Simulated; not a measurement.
Isolated molecules relaxed with PBE0-D4/def2-TZVP; ΔE leaves out vibrations. CCSD(T)/CBS is the MP2 limit (def2-TZVPP, def2-QZVPP) plus CCSD(T) − MP2 in def2-TZVPP, frozen cores. Each species was taken in one conformer, which may not be the lowest.

Consider the substitution at a C–C bond: `CCC(N)CN` + `CCCS` → `CCCSCC` + `NCCN`.

| species | CCSD(T)/CBS(def2) energy (Eh) |
| --- | --- |
| `CCC(N)CN` | -268.83987 |
| `CCCS` | -516.75202 |
| `CCCSCC` | -595.27347 |
| `NCCN` | -190.31373 |

**Question.** Work out ΔE.

**Answer.** ΔE = (-595.27347) + (-190.31373) − (-268.83987) − (-516.75202) = 0.00469 Eh = +12.3 kJ/mol.

Largest T1 diagnostic among the species: 0.009.

Wall time of a run on species here: PBE0-D4/def2-TZVP vibrational analysis, 1.8 min. It ran on 4 threads of Arm Neoverse V1. Shared host; development build.
